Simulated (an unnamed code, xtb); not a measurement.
# C4H3+: which of two isomers lies lower

Structure I is `[cH+]1c2c1C2`, a singlet and structure II is `[CH+]=C=C=C`, a singlet. Both are isolated ions in the gas phase, relaxed with PBE0-D3(BJ)/def2-SVP.

Energies in hartree; the thermal terms are from PBE0-D3(BJ)/def2-SVP harmonic frequencies (ideal gas, rigid rotor, one conformer each, 298.15 K, 1 atm) and include the zero-point energy:

```
                               I           II
E, CCSD(T)/def2-TZVP  −153.457399  −153.476785
   zero-point energy     0.050784     0.046793
        H(298 K) − E     0.055243     0.052557
        G(298 K) − E     0.026515     0.021796
```

Work out ΔE, ΔE₀, ΔH and ΔG for I → II in kJ/mol (1 Eh = 2625.50 kJ/mol) and the equilibrium ratio [II]/[I].

1. ΔE = −153.476785 − (−153.457399) = −0.019386 Eh = −50.90 kJ/mol.
2. ΔE₀ = ΔE + ΔZPE = −0.019386 + (−0.003991) Eh = −61.38 kJ/mol.
3. ΔH = ΔE + (−0.002686) Eh = −57.95 kJ/mol.
4. ΔG = ΔE + (−0.004719) Eh = −63.29 kJ/mol, so ΔS = (ΔH − ΔG)/T = +17.9 J/(mol K).
5. kT = 0.9442 mEh, so K = [II]/[I] = exp(−ΔG/kT) = exp(+25.53) ≈ 1.2 × 10^11.

Structure II is favoured at this temperature. An error of 4 kJ/mol in ΔG would change K by a factor of 5. Large T1 diagnostics make the coupled-cluster value less sure. Mirror images and further conformers aren't counted.

As drawn, II has 3 C=C in place of 3 C∷C, 2 C–C (∷ is an aromatic bond). Structure I has 2 3-membered rings (with an aromatic ring), II no ring.

Other levels gave ΔE = −196.8 (GFN2-xTB); −151.1 (HF/STO-3G, GFN2-xTB geometries); −53.7 (r2SCAN-D4/def2-SVP, GFN2-xTB geometries); −46.0 (PBE0-D3(BJ)/def2-SVP); −65.6 (HF/def2-TZVP); −24.8 (MP2/def2-TZVP) kJ/mol. The correlated steps freeze 4 core orbitals. Programs: unnamed code, xtb 6.7.1.

Wall times with 7 atoms in the input: unnamed code (10 runs), 0.1 to 58 s each. They ran on one thread of Arm Neoverse V1. The times give a sense of scale. The hosts were shared with other jobs. The unnamed code was a development build.
